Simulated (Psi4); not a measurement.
# MP3/aug-cc-pVDZ run of C2H2O2 (glyoxal)

What is the energy change on altering one bond length of C2H2O2 (glyoxal) at MP3/aug-cc-pVDZ? 

The calculation is run with Psi4 1.11.

1 further run of the same task is left out (set aside as unsound or not needed). Runs told in other sessions of the task aren't counted.

## (1) The system as given

The species is C2H2O2 (6 atoms), meant as a singlet with charge 0. SMILES: `O=CC=O`. Geometry: relaxed at PBE0-D4/def2-TZVP. This is one conformer, not always the lowest.

Bond lengths: O1–C2 1.197 Å, C2–C3 1.519 Å, C3–O4 1.197 Å, C2–H5 1.108 Å, C3–H6 1.108 Å. Angles: O1–C2–C3 121.5°, C2–C3–O4 121.5°, O1–C2–H5 123.7°, C3–C2–H5 114.8°, C2–C3–H6 114.8°, O4–C3–H6 123.7°.

## (2) A single-point energy at MP3/aug-cc-pVDZ

input.in reads:

```
memory 2200 mb

molecule {
  0 1
  O      1.138970    -0.294510    -1.255700
  C      0.523200     0.330160    -0.440590
  C     -0.523400    -0.330110     0.440390
  O     -1.136970     0.293940     1.257630
  H      0.661710     1.415330    -0.264310
  H     -0.663500    -1.414820     0.262570
  units angstrom
  symmetry c1
}

set reference rhf
set puream true
set e_convergence 1e-09
set d_convergence 1e-08
set scf_type pk
set num_frozen_docc 4
set mp_type conv

energy("mp3/aug-cc-pVDZ")
```

Started as:

```bash
$ psi4 -i input.in -o input.out -n 1
```

input.out, shortened:

```text
[...]
  Running in c1 symmetry.
[...]
  Nuclear repulsion =  102.357929768459769
[...]
  Multiplicity = 1
[...]
  Nalpha       = 15
  Nbeta        = 15
[...]
    Number of basis functions: 110
[...]
   @RHF iter   1:  -226.52697277355099   -9.75422e-01   4.34536e-03 DIIS/ADIIS
[...]
   @RHF iter  11:  -226.62718306868527   -3.46745e-12   3.12103e-09 DIIS
[...]
    Orbital Energies [Eh]
    ---------------------
    Doubly Occupied:
       1A    -20.617885     2A    -20.617884     3A    -11.373509
       4A    -11.372895     5A     -1.456420     6A     -1.440035
       7A     -0.968107     8A     -0.826923     9A     -0.713845
      10A     -0.711467    11A     -0.664430    12A     -0.601597
      13A     -0.538882    14A     -0.526263    15A     -0.438169
[...]
  @RHF Final Energy:  -226.62718306868527
   => Energetics <=
    Nuclear Repulsion Energy =            102.3579297684597691
    One-Electron Energy =                -512.2336016530647385
    Two-Electron Energy =                 183.2484888159196998
    Total Energy =                       -226.6271830686852695
[...]
 Multipole Moments:
 ------------------------------------------------------------------------------------
     Multipole            Electronic (a.u.)      Nuclear  (a.u.)        Total (a.u.)
 ------------------------------------------------------------------------------------
 L = 1.  Multiply by 2.5417464519 to convert [e a0] to [Debye]
 Dipole X            :          0.0006698           -0.0025712           -0.0019014
 Dipole Y            :         -0.0002022            0.0007354            0.0005332
 Dipole Z            :          0.0006537           -0.0024899           -0.0018362
 Magnitude           :                                                    0.0026965
[...]
	SCS-MP2 Total Energy (a.u.)        :  -227.25370314188157
	SOS-MP2 Total Energy (a.u.)        :  -227.24486133487545
[...]
	SOS-PI-MP2 Total Energy (a.u.)     :  -227.29237504765931
[...]
	MP2 Total Energy (a.u.)            :  -227.27138675589379
[...]
	SCS-MP3 Total Energy (a.u.)        :  -227.25525304361770
[...]
	MP3 Total Energy (a.u.)            :  -227.27758636283826
[...]
```

It took 22 s on 1 thread of Intel Xeon Platinum 8259CL at 2.50GHz (Skylake/Cascade Lake), shared host; peak memory 1.4 GiB.

## (3) The distorted shape

calc.py reads:

```python
import psi4

psi4.set_memory('2200 MB')
psi4.set_num_threads(1)
psi4.core.set_output_file('c2h2o2.out', False)

m = psi4.geometry("""
0 1
O      1.83824432    -3.01737484    -2.77267798
C      0.67460766    -1.83691962    -1.23234332
C     -1.30317970    -3.08464909     0.43246760
O     -2.46265896    -1.90536550     1.97682738
H      1.25045067     2.67458608    -0.49947351
H     -1.56793033    -5.13445391     0.09643650
units bohr
symmetry c1
""")

options = {'basis': 'aug-cc-pVDZ', 'reference': 'rhf', 'puream': True, 'e_convergence': 1e-09, 'd_convergence': 1e-08, 'scf_type': 'pk', 'num_frozen_docc': 4, 'mp_type': 'conv'}
psi4.set_options(options)

e = psi4.energy("mp3", molecule=m)
print(f'total energy {e:.8f} hartree = {e * 27.211386:.5f} eV')
```

Started as:

```bash
$ python calc.py
```

c2h2o2.out, shortened:

```text
[...]
  Running in c1 symmetry.
[...]
  Nuclear repulsion =   99.108714761094049
[...]
  Multiplicity = 1
[...]
  Nalpha       = 15
  Nbeta        = 15
[...]
    Number of basis functions: 110
[...]
   @RHF iter   1:  -226.31125805374268   -1.10172e+00   4.45337e-03 DIIS/ADIIS
[...]
   @RHF iter  14:  -226.42742765447446   -1.66267e-11   5.51240e-09 DIIS
[...]
    Orbital Energies [Eh]
    ---------------------
    Doubly Occupied:
       1A    -20.676730     2A    -20.646284     3A    -11.448965
       4A    -11.413988     5A     -1.494993     6A     -1.469685
       7A     -0.988953     8A     -0.811664     9A     -0.748063
      10A     -0.716546    11A     -0.636040    12A     -0.625618
      13A     -0.571011    14A     -0.517428    15A     -0.340723
[...]
  @RHF Final Energy:  -226.42742765447446
   => Energetics <=
    Nuclear Repulsion Energy =             99.1087147610940491
    One-Electron Energy =                -504.8589023909402727
    Two-Electron Energy =                 179.3227599753717527
    Total Energy =                       -226.4274276544744566
[...]
 Multipole Moments:
 ------------------------------------------------------------------------------------
     Multipole            Electronic (a.u.)      Nuclear  (a.u.)        Total (a.u.)
 ------------------------------------------------------------------------------------
 L = 1.  Multiply by 2.5417464519 to convert [e a0] to [Debye]
 Dipole X            :         -0.3752268            0.1478060           -0.2274208
 Dipole Y            :         -2.1355039            1.1788842           -0.9566197
 Dipole Z            :         -0.2396197            0.1888940           -0.0507256
 Magnitude           :                                                    0.9845885
[...]
	SCS-MP2 Total Energy (a.u.)        :  -227.10434322227994
	SOS-MP2 Total Energy (a.u.)        :  -227.09619015724610
[...]
	SOS-PI-MP2 Total Energy (a.u.)     :  -227.14763342669008
[...]
	MP2 Total Energy (a.u.)            :  -227.12064935234764
[...]
	SCS-MP3 Total Energy (a.u.)        :  -227.10503716461994
[...]
	MP3 Total Energy (a.u.)            :  -227.12342512170770
[...]
```

Standard output:

```text
total energy -227.12342512 hartree = -6180.34319 eV
```

Run time: 22 s. Hardware: 1 thread of Intel Xeon Platinum 8259CL at 2.50GHz (Skylake/Cascade Lake), shared host; peak memory 1.4 GiB.

## (4) Results

Level: MP3/aug-cc-pVDZ, 4 core orbitals frozen.

| quantity | value |
| --- | --- |
| first shape: total energy | -227.27759 Eh |
| first shape: HOMO energy (Hartree–Fock orbitals) | -11.92 eV |
| first shape: LUMO energy (Hartree–Fock orbitals) | 0.98 eV |
| first shape: HOMO–LUMO gap (Hartree–Fock orbitals) | 12.90 eV |
| first shape: correlation energy (4 core orbitals frozen) | -650.4 mEh |
| distorted shape: total energy | -227.12343 Eh |
| distorted shape: HOMO energy (Hartree–Fock orbitals) | -9.27 eV |
| distorted shape: LUMO energy (Hartree–Fock orbitals) | -0.78 eV |
| distorted shape: HOMO–LUMO gap (Hartree–Fock orbitals) | 8.49 eV |
| distorted shape: correlation energy (4 core orbitals frozen) | -696.0 mEh |
| energy change with the C2–H5 bond stretched from 1.108 to 2.438 Å | 4.195 eV |

**Reading.** One bond (distorted shape) is far stretched, which a spin-restricted single reference describes badly; perturbation theory on it can break down and give far too much correlation. With the C2–H5 bond stretched from 1.108 to 2.438 Å the energy rises by 4.19 eV (405 kJ/mol). The first shape isn't relaxed at this level, so the change isn't measured from a minimum. A restricted reference can't describe the breaking bond well at this length.
